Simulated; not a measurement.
## Structure relaxation of Y₃Au

All numbers below come from DFT PBE, scalar-relativistic, plane waves, PAW. Cutoff 420 eV, Γ-centred k mesh, Gaussian smearing, no spin polarisation in the final step.

The start puts Y₃Au on the TiAl3 (D0_22) structure type (I4/mmm, No. 139), with Au in place of Ti, Y in place of Al, at a guessed volume.

```yaml
crystal:
  lattice:
    - [-2.22917, 2.22917, 4.97945]
    - [2.22917, -2.22917, 4.97945]
    - [2.22917, 2.22917, -4.97945]
  atoms:
    - { symbol: Y, position: [0.50000, 0.50000, 0.00000] }
    - { symbol: Y, position: [0.25000, 0.75000, 0.50000] }
    - { symbol: Y, position: [0.75000, 0.25000, 0.50000] }
    - { symbol: Au, position: [0.00000, 0.00000, 0.00000] }
```

Steps on the 6×6×6 mesh (4 atoms). 4 of 4 steps are shown, and the free energy counts from the last. Trial steps that were taken back and renewals of the plane-wave basis can be among the rows.

| step | ΔF (meV/atom) | V (Å³/atom) | P (GPa) |
| --- | --- | --- | --- |
| 1 | 25.3 | 24.74 | 4.43 |
| 2 | 5.2 | 27.58 | -1.59 |
| 3 | 0.1 | 26.79 | -0.18 |
| 4 | 0.0 | 26.79 | -0.18 |

A final relaxation ran on a 14×14×14 mesh. The relaxed crystal, I4/mmm (No. 139):

Space group I4/mmm (No. 139). a = 4.526 Å, b = 4.526 Å, c = 10.469 Å, α = 90.00°, β = 90.00°, γ = 90.00°
| atom | site | symmetry | x | y | z |
| --- | --- | --- | --- | --- | --- |
| Y | 2b | 4/mmm | 0.5000 | 0.5000 | 0.0000 |
| Y | 4d | -4m2 | 0.5000 | 0.0000 | 0.2500 |
| Au | 2a | 4/mmm | 0.0000 | 0.0000 | 0.0000 |

```
Volume per atom          : 26.81 Å³
Density                  : 7.18 g/cm³
Energy over the elements : -0.22 eV/atom
Gap on the 14×14×14 mesh : 0 eV (a metal)
```

Energies over the elements count from the elements' standard structures at the same level, with no empirical corrections.

The final run used a 14×14×14 mesh on its 4-atom cell and 0.10 eV smearing. The k mesh leaves about 4 meV/atom of noise in metals. Spin–orbit coupling is left out.

Symmetry constrained the relaxation, so the result can be a saddle point.

Cost: 3 runs of about 5.2 core-minutes in all, on AMD EPYC 7R43 (Zen 3) (shared hosts).